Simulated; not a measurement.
# Gold, fcc: revPBE0 at the revPBE geometry

Aim: see what exact exchange does to the levels, and what it costs. Spin polarisation is left out. The geometry was relaxed under revPBE beforehand and is kept. Exact exchange is dear, so the k-mesh is coarse, and revPBE is run on the same mesh for comparison.

Computed with an electronic-structure code (DFT, plane waves (420 eV) with PBE-made PAW files, scalar-relativistic; functionals as named at each step, unless a step says otherwise).

### 1 The system as given

Symmetry: Fm-3m, No. 225, cubic system. The conventional cell has a = 4.185 Å, b = 4.185 Å, c = 4.185 Å, α = 90.00°, β = 90.00°, γ = 90.00°. Au (site symmetry m-3m) is surrounded by 12 Au at 2.96 Å.

As a file:

```cif
data_structure
_symmetry_space_group_name_H-M 'P 1'
_symmetry_Int_Tables_number 1
_cell_length_a 2.9596
_cell_length_b 2.9596
_cell_length_c 2.9596
_cell_angle_alpha 60.000
_cell_angle_beta 60.000
_cell_angle_gamma 60.000
_cell_volume 18.33
loop_
_atom_site_label
_atom_site_type_symbol
_atom_site_fract_x
_atom_site_fract_y
_atom_site_fract_z
_atom_site_occupancy
Au1 Au 0.00000 0.00000 0.00000 1
```

### 2 revPBE, coarse mesh

The run with revPBE.

Contents of input.yaml:

```yaml
crystal:
  lattice:
    - [0.0, 2.0927495231, 2.0927495231]
    - [2.0927495231, 0.0, 2.0927495231]
    - [2.0927495231, 2.0927495231, 0.0]
  atoms:
    - { symbol: Au, position: [0.0, 0.0, 0.0] }
hamiltonian:
  xc: revpbe
  pseudopotentials:
    kind: paw
    paw:
      Au: "pseudopotentials/Au.paw"
basis:
  ecutwfc: 420
  fft_grid_basis: typed
kpoints:
  mp_grid: { grid: [7, 7, 7], shift: [0, 0, 0] }
magnetization:
  spin_polarized: false
scf:
  occupations: { method: fermi_dirac, width: 0.1 }
```

Output:

```text
Warning: RAYON_NUM_THREADS=4 ignored (pool sized by the plan → 4); use --threads N
Engine: dft, x86_64-unknown-linux-gnu
Pseudopotentials: kind: paw
Pseudopotential: Au, paw, valence charge 19, recommended cutoff 420 eV (normal), <dir>
Functional definition: revPBE
  parameter kappa = 1.245
  parameter beta = 0.06672455060314922
  exchange = pbe_x(kappa = kappa, mu = beta*pi^2/3)
  correlation = pbe_c(beta = beta)
Crystal: 1 atoms, lattice volume = 18.331 Å³
Basis set: ecut = 420 eV, 339 PW (Γ)
Bands: 14, of which v1, the nominal top of the filled ones, is band 10 counted from 1 (9 counted from 0)
Symmetry: 48 space group operations
Space group: Fm-3m (ITA 225), of the structure as read, at distance tolerance 2.6e-5 Å
k-points: 20 of 343
Non-local potential: Au, projectors of the file, l = 0: 3, l = 1: 2, l = 2: 2, l = 3: 1
PAW form: soft (Blöchl's): semilocal exchange-correlation on the pseudo side does not see the compensation charge
PAW frozen core: Au, regenerated for the run's functional, and the local potential with it (the file was generated under x = pbe(κ = 0.804, μ = 0.2195149727645171), c = pbe(β = 0.06672455060314922))
PAW one-centre angular grid: Au, 590 points (default); XC on 64 Gauss nodes
Initial density: superposition of atomic densities (neutral atoms: chi_scale 0, normalization atom), corrected by the library's trained network
Initial wavefunctions: pseudopotential atomic-orbital guess
Functional: x = revpbe(κ = 1.245, μ = 0.2195149727645171), c = pbe(β = 0.06672455060314922)
SCF iter   1: F=—  HF=-13159.457319 eV  |F-HF|=—  |Δ(HF+E_count)|=         —  Δρ=3.46e-3  dr2=2.02e-3  ethr=1.77e-3  ⟨swp⟩=4.7  Hψ=1414  notcnv=0
preconditioner: auto → none  [insulator: Δε(μ)=0.564 eV  Ē_g=15.340 eV  σ=0.100 eV  W_gap=0.56  n_scr=8 (ndim 8)  ℏωp=28.8 eV  f_vac=0.000  D(μ)=0.09/eV (n_scr^D=0)  ε∞_Penn≈4.5]
SCF iter   2: F=—  HF=-13159.457143 eV  |F-HF|=—  |Δ(HF+E_count)|=   1.75e-4  Δρ=1.33e-3  dr2=1.64e-4  ethr=1.07e-5  ⟨swp⟩=2.4  Hψ=564  notcnv=0
SCF iter   3: F=—  HF=-13159.457141 eV  |F-HF|=—  |Δ(HF+E_count)|=   2.12e-6  Δρ=5.91e-4  dr2=1.57e-5  ethr=8.66e-7  ⟨swp⟩=2.2  Hψ=401  notcnv=0
SCF iter   4: F=—  HF=-13159.457182 eV  |F-HF|=—  |Δ(HF+E_count)|=   4.03e-5  Δρ=5.43e-5  dr2=1.13e-7  ethr=8.28e-8  ⟨swp⟩=2.1  Hψ=398  notcnv=0
iter 5 did not close the SCF: its close was put off for the readings that it lacked (scf_convergence_deferred on its scf_iter line)
SCF iter   5: F=-13159.457182 eV  HF=-13159.457182 eV  |F-HF|=3.99e-9  |Δ(HF+E_count)|=   5.67e-7  Δρ=5.82e-6  dr2=1.26e-9  ethr=5.95e-10  ⟨swp⟩=2.0  Hψ=463  notcnv=0
SCF iter   6: F=-13159.457182 eV  HF=-13159.457182 eV  |F-HF|=1.27e-11  |Δ(HF+E_count)|=   4.36e-9  Δρ=7.51e-7  dr2=3.00e-11  ethr=6.62e-12  ⟨swp⟩=1.0  Hψ=827  notcnv=0
SCF 1 converged in 6 iterations: F = -13159.457182 eV  dr2 = 3.00e-11
SCF converged after 6 iterations
Free energy (F): -13159.457182 eV
Harris-Foulkes:  -13159.457182 eV  (|F-HF|=1.27e-11)
Internal energy: -13159.454247 eV  (E = F + TS)
E sigma→0 (E₀):  -13159.455714 eV
Entropy (-TS):   -0.002936 eV (-2.936 meV/atom)
Fermi energy:    18.578256 eV
--- Per-component energies (eV) ---
  E_band       = -236.331034
  E_kinetic    = 603.954125
  E_local      = -1812.873325  (includes V_loc(G=0)·N_el)
  E_nonlocal   = 74.031147
  E_hartree    = 767.148124
  E_xc         = -227.686429
  E_vxc        = -274.468452  (∫ρ·V_xc dr)
  E_paw        = -9716.860301  (= ΣΔE_a)
  E_vpaw       = -361.272393  (= ΣTr[D̂ρ^β])
  E_aug_tail   = 0.001418  (compensation charges beyond the density's cutoff)
  E_ewald      = -2847.134829
  E_core_change = -0.034176  (= ΣΔE_core)
  E_smearing   = -0.002936  (= −TS)
  E_closure    = 0.000000  (closes the sum)
  Σ components = -13159.457182   (vs F -13159.457182, Δ=0.00e0)
```

It took 0.23 s on 4 threads of an x86-64 CPU, shared host; peak memory 0.31 GiB.

### 3 revPBE0, coarse mesh

The run with revPBE0.

input.yaml, as its differences from that of step 2:

```diff
@@ -8,3 +8,3 @@
 hamiltonian:
-  xc: revpbe
+  xc: revpbe0
   pseudopotentials:
```

Output:

```text
Warning: RAYON_NUM_THREADS=4 ignored (pool sized by the plan → 4); use --threads N
[... 3 set-up lines as earlier in the session ...]
Functional definition: revPBE0
  parameter a = 0.25
[... 2 set-up lines as earlier in the session ...]
  exchange = (1 - a)*pbe_x(kappa = kappa, mu = beta*pi^2/3) + a*exact_x
[... 1 set-up line as earlier in the session ...]
Crystal: 1 atoms, lattice volume = 18.331 Å³
Basis set: ecut = 420 eV, 339 PW (Γ)
Bands: 14, of which v1, the nominal top of the filled ones, is band 10 counted from 1 (9 counted from 0)
[... 2 set-up lines as earlier in the session ...]
k-points: 20 of 343
[... 6 set-up lines as earlier in the session ...]
Functional: x = revpbe(κ = 1.245, μ = 0.2195149727645171), c = pbe(β = 0.06672455060314922), warm-up for x = 0.75 revpbe(κ = 1.245, μ = 0.2195149727645171) + 0.25 exact, c = pbe(β = 0.06672455060314922)
SCF iter   1: F=—  HF=-13159.458464 eV  |F-HF|=—  |Δ(HF+E_count)|=         —  Δρ=3.00e-3  dr2=5.75e-4  ethr=1.77e-3  ⟨swp⟩=8.0  Hψ=1219  notcnv=0
preconditioner: auto → none  [insulator: Δε(μ)=0.537 eV  Ē_g=15.314 eV  σ=0.100 eV  W_gap=0.55  n_scr=8 (ndim 8)  ℏωp=28.8 eV  f_vac=0.000  D(μ)=0.10/eV (n_scr^D=0)]
SCF iter   2: F=—  HF=-13159.458581 eV  |F-HF|=—  |Δ(HF+E_count)|=   1.17e-4  Δρ=1.18e-3  dr2=1.12e-4  ethr=3.03e-6  ⟨swp⟩=3.1  Hψ=676  notcnv=0  defer=1
SCF iter   3: F=—  HF=-13159.458617 eV  |F-HF|=—  |Δ(HF+E_count)|=   3.59e-5  Δρ=5.38e-4  dr2=1.49e-5  ethr=5.88e-7  ⟨swp⟩=2.7  Hψ=499  notcnv=0
iter 4 solved again at ethr=5.53e-10 eV; its pass at ethr=7.83e-8 eV (dr2=1.05e-7 eV) is discarded
SCF iter   4: F=—  HF=-13159.458633 eV  |F-HF|=—  |Δ(HF+E_count)|=   1.58e-5  Δρ=5.32e-5  dr2=1.06e-7  ethr=5.53e-10  ⟨swp⟩=2.0  Hψ=1082  notcnv=0
SCF iter   5: F=—  HF=-13159.458634 eV  |F-HF|=—  |Δ(HF+E_count)|=   4.90e-7  Δρ=5.23e-6  dr2=1.74e-9  ethr=5.53e-10  ⟨swp⟩=3.0  Hψ=588  notcnv=0
SCF iter   6: F=-13159.458634 eV  HF=-13159.458634 eV  |F-HF|=3.82e-11  |Δ(HF+E_count)|=  1.89e-10  Δρ=8.63e-7  dr2=3.29e-11  ethr=9.16e-12  ⟨swp⟩=2.7  Hψ=489  notcnv=0
SCF 1 converged in 6 iterations: F = -13159.458634 eV  dr2 = 3.29e-11
Initial density: handed on by an earlier stage of this run
Initial wavefunctions: those handed on with the density
Functional: x = 0.75 revpbe(κ = 1.245, μ = 0.2195149727645171) + 0.25 exact, c = pbe(β = 0.06672455060314922)
Frozen-core exchange: fock
iter 1 solved again at ethr=1.54e-4 eV; its pass at ethr=1.00e-1 eV (dr2=2.92e-2 eV) is discarded
SCF iter   1: F=—  HF=-13157.023476 eV  |F-HF|=—  |Δ(HF+E_count)|=         —  Δρ=1.25e-2  dr2=3.07e-2  ethr=1.54e-4  ⟨swp⟩=2.9  Hψ=1151  notcnv=0
preconditioner: auto → none  [insulator: Δε(μ)=1.169 eV  Ē_g=18.065 eV  σ=0.100 eV  W_gap=0.58  n_scr=8 (ndim 8)  ℏωp=28.8 eV  f_vac=0.000  D(μ)=0.09/eV (n_scr^D=0)]
SCF iter   2: F=—  HF=-13157.013504 eV  |F-HF|=—  |Δ(HF+E_count)|=   9.97e-3  Δρ=4.41e-3  dr2=2.54e-3  ethr=1.49e-4  ⟨swp⟩=3.0  Hψ=663  notcnv=0
SCF iter   3: F=—  HF=-13157.013161 eV  |F-HF|=—  |Δ(HF+E_count)|=   3.44e-4  Δρ=1.88e-3  dr2=1.39e-3  ethr=7.64e-6  ⟨swp⟩=3.0  Hψ=538  notcnv=0
SCF iter   4: F=—  HF=-13157.013179 eV  |F-HF|=—  |Δ(HF+E_count)|=   1.81e-5  Δρ=8.82e-5  dr2=1.19e-3  ethr=8.89e-7  ⟨swp⟩=3.0  Hψ=498  notcnv=0
SCF iter   5: F=-13157.013179 eV  HF=-13157.013179 eV  |F-HF|=1.84e-8  |Δ(HF+E_count)|=   3.55e-7  Δρ=1.30e-5  dr2=2.27e-8  ethr=4.69e-9  ⟨swp⟩=3.1  Hψ=651  notcnv=0
SCF 2 converged in 5 iterations: F = -13157.013179 eV  dr2 = 2.27e-8
hybrid outer 1: dexx = +5.838e-3 eV, tail = 2.83e-3 eV
Frozen-core exchange: fock
SCF iter   1: F=—  HF=-13157.020070 eV  |F-HF|=—  |Δ(HF+E_count)|=         —  Δρ=1.88e-3  dr2=7.40e-4  ethr=7.44e-5  ⟨swp⟩=2.4  Hψ=573  notcnv=0
preconditioner: auto → none  [insulator: Δε(μ)=1.144 eV  Ē_g=17.984 eV  σ=0.100 eV  W_gap=0.58  n_scr=8 (ndim 8)  ℏωp=28.8 eV  f_vac=0.000  D(μ)=0.09/eV (n_scr^D=0)]
iter 2 solved again at ethr=7.10e-9 eV; its pass at ethr=3.58e-6 eV (dr2=1.35e-6 eV) is discarded
SCF iter   2: F=—  HF=-13157.019826 eV  |F-HF|=—  |Δ(HF+E_count)|=   2.44e-4  Δρ=1.62e-4  dr2=3.17e-5  ethr=7.10e-9  ⟨swp⟩=2.9  Hψ=1116  notcnv=0
SCF iter   3: F=-13157.019957 eV  HF=-13157.019972 eV  |F-HF|=1.48e-5  |Δ(HF+E_count)|=   1.46e-4  Δρ=3.02e-4  dr2=1.97e-5  ethr=7.10e-9  ⟨swp⟩=3.9  Hψ=699  notcnv=0
SCF 3 stopped early in 3 iterations: F = -13157.019957 eV  dr2 = 1.97e-5
hybrid outer 2: dexx = +1.734e-4 eV, tail = 4.18e-5 eV, Δε = 5.92e-2 eV (about 9.61e-3 eV left of the loop's levels)
Frozen-core exchange: fock
SCF iter   1: F=—  HF=-13157.019847 eV  |F-HF|=—  |Δ(HF+E_count)|=         —  Δρ=1.24e-4  dr2=7.11e-6  ethr=1.10e-6  ⟨swp⟩=2.3  Hψ=566  notcnv=0
preconditioner: auto → none  [insulator: Δε(μ)=1.139 eV  Ē_g=17.970 eV  σ=0.100 eV  W_gap=0.58  n_scr=8 (ndim 8)  ℏωp=28.8 eV  f_vac=0.000  D(μ)=0.09/eV (n_scr^D=0)]
iter 2 solved again at ethr=5.14e-11 eV; its pass at ethr=1.63e-8 eV (dr2=9.76e-9 eV) is discarded
SCF iter   2: F=—  HF=-13157.019846 eV  |F-HF|=—  |Δ(HF+E_count)|=   1.06e-6  Δρ=1.16e-5  dr2=4.28e-6  ethr=5.14e-11  ⟨swp⟩=2.8  Hψ=1138  notcnv=0  defer=2
SCF iter   3: F=—  HF=-13157.019967 eV  |F-HF|=—  |Δ(HF+E_count)|=   1.21e-4  Δρ=6.46e-5  dr2=8.89e-7  ethr=5.12e-11  ⟨swp⟩=4.0  Hψ=882  notcnv=0
SCF iter   4: F=-13157.019967 eV  HF=-13157.019967 eV  |F-HF|=4.95e-10  |Δ(HF+E_count)|=   3.04e-7  Δρ=5.88e-6  dr2=2.25e-8  ethr=5.12e-11  ⟨swp⟩=4.0  Hψ=807  notcnv=0
SCF 4 converged in 4 iterations: F = -13157.019967 eV  dr2 = 2.25e-8
hybrid outer 3: dexx = +4.602e-7 eV, tail = 4.81e-8 eV, Δε = 8.70e-3 eV (about 6.22e-4 eV left of the loop's levels)
hybrid SCF converged: 3 outer / 12 inner (+6 warm-up), last move |dexx| = 4.60e-7 eV, tail = 4.81e-8 eV
Stability not checked: this state was not tested for a lower state beside it, because the functional holds exact exchange (a hybrid, or Hartree-Fock), whose exchange loop this test does not read (fock_operator; see scf.lower_state_search)
Free energy (F): -13157.019967 eV
Frozen-core exchange: fock
Harris-Foulkes:  -13157.019967 eV  (|F-HF|=4.95e-10)
Internal energy: -13157.017587 eV  (E = F + TS)
E sigma→0 (E₀):  -13157.018777 eV
Entropy (-TS):   -0.002380 eV (-2.380 meV/atom)
Fermi energy:    18.439640 eV
--- Per-component energies (eV) ---
  E_band       = -288.559730
  E_kinetic    = 604.800264
  E_local      = -1817.159738  (includes V_loc(G=0)·N_el)
  E_nonlocal   = 75.910859
  E_hartree    = 770.453671
  E_xc         = -175.450772
  E_vxc        = -211.287441  (∫ρ·V_xc dr)
  E_exx        = -78.861361  (= α·E_x^exact, valence–valence)
  E_paw        = -9687.626477  (= ΣΔE_a)
  E_vpaw       = -324.008534  (= ΣTr[D̂ρ^β])
  E_aug_tail   = 0.001428  (compensation charges beyond the density's cutoff)
  E_ewald      = -2847.134829
  E_core_change = -1.950633  (= ΣΔE_core)
  E_smearing   = -0.002380  (= −TS)
  E_closure    = -0.000000  (closes the sum)
  Σ components = -13157.019967   (vs F -13157.019967, Δ=0.00e0)
--- Band table (eV; the first three rows and the last of 20) ---
  k-point 0: bands = ["-91.6106", "-41.7577", "-41.7577", "-41.7577", "8.0593", "12.6942", "12.6942", "12.6942", "14.0907", "14.0907", "34.3004", "38.1368"]
  k-point 1: bands = ["-91.6087", "-41.7939", "-41.7638", "-41.7638", "8.7929", "12.5465", "12.8921", "12.8921", "14.0460", "14.0460", "34.3837", "35.3543"]
  k-point 2: bands = ["-91.6053", "-41.8792", "-41.7785", "-41.7785", "10.1514", "12.9128", "12.9128", "13.1292", "14.4788", "14.4788", "29.1844", "34.9867"]
  k-point 19: bands = ["-91.5990", "-41.9038", "-41.8915", "-41.8314", "11.4833", "11.9909", "12.8031", "14.1225", "15.4562", "23.2204", "25.1534", "26.3760"]
  guard bands above this table: 2 of the run's 14 bands. The solve was not asked for them (output.publish_guard_bands: true or output.eigenvalues: true publishes all)
```

It took 2.5 s on 4 threads of an x86-64 CPU, shared host; peak memory 0.78 GiB.

### 4 Side by side

```csv
functional,gap on the mesh,Fermi energy (eV),SCF cycles,exchange loops,CPU time
revPBE,none (levels filled in part),18.578,6,-,0.32 s
revPBE0,none (levels filled in part),18.440,18,3,6.5 s
```

### 5 Results

| quantity | value |
| --- | --- |
| revPBE: gap | none (levels filled in part) |
| revPBE0: gap | none (levels filled in part) |
| revPBE0: SCF cycles, exchange loops | 18, 3 |
| revPBE0: CPU time over that of revPBE | 20 |

Neither revPBE nor revPBE0 shows a clean gap on this mesh. revPBE0 cost 20 times the CPU time of revPBE. revPBE0 needed 3 outer loops of the exchange operator. The cell taken over is 8 % larger than the measured one (16.96 Å³/atom, COD), which weighs on all values here. Absolute energies differ from functional to functional, by eV per atom at times, and say nothing by themselves.
